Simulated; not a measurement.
The same path of H7NSi2 (10 atoms, charge 0, multiplicity 1) was run twice with different band settings. Lost on the way: Si1–H6. Made: N2–H6.

Method: RKS PBE0-D4/6-31G*.

Relaxed end points:

```xyz
10
Properties=species:S:1:pos:R:3
Si -1.034 0.766 -0.893
N 0.041 0.475 0.440
Si 1.011 -0.933 0.748
H -1.415 -0.557 -1.453
H -0.435 1.586 -1.989
H -2.250 1.491 -0.421
H 0.218 1.271 1.044
H 0.401 -2.065 0.001
H 1.028 -1.235 2.209
H 2.435 -0.797 0.314
```

```xyz
10
Properties=species:S:1:pos:R:3
Si -1.052 0.915 -1.488
N -0.506 0.598 0.477
Si 0.633 -0.797 0.635
H -0.736 -0.562 -1.771
H 0.394 1.342 -1.761
H -1.364 0.458 1.008
H -0.107 1.476 0.806
H -0.146 -2.012 0.317
H 1.113 -0.870 2.048
H 1.771 -0.547 -0.271
```

Common settings: movable images 5; climbing image yes; spring 5.0 eV/Å²; start path through a guess of the saddle point; force threshold 0.05 eV/Å; iteration limit 60; end points relaxed.

| run | optimiser | largest step |
| --- | --- | --- |
| 1 | quadratic models (default) | default |
| 2 | lbfgs | 0.02 Å |

What does each run give, and how far can it be trusted?

Run 1: converged after 16 iterations, highest image 3.058 eV above the first end. Neighbouring images differ by up to 2.2 eV, so the band resolves the path poorly. A vibrational analysis at the climbing image gives one clearly imaginary mode, 1554i cm⁻¹: a first-order saddle point.
Run 2: not converged after 60 iterations, highest image 3.126 eV above the first end. The band didn't meet its force threshold, so its energies are provisional: the largest band force was still 0.10 eV/Å, and over the last iterations the top stayed at 3.13 eV.
The orbitals stay closed-shell, which can raise the energy where a bond breaks towards radicals; this wasn't checked here.

Timing: 5 timed runs behind this (1 unconverged or failed) lasted 29 s to 13 min of wall time each (median 2 min), on one thread of Intel Xeon at 2.7 GHz. For example: PBE0-D4/6-31G* relaxation (2 runs, 10 atoms), 29 to 58 s each; PBE0-D4/6-31G* vibrational analysis, 2 min; PBE0-D4/6-31G* path search (10 atoms), 4.5 min. The times give a sense of scale, and aren't a controlled comparison. The hosts were shared, so the times are rough. The program was a development build.
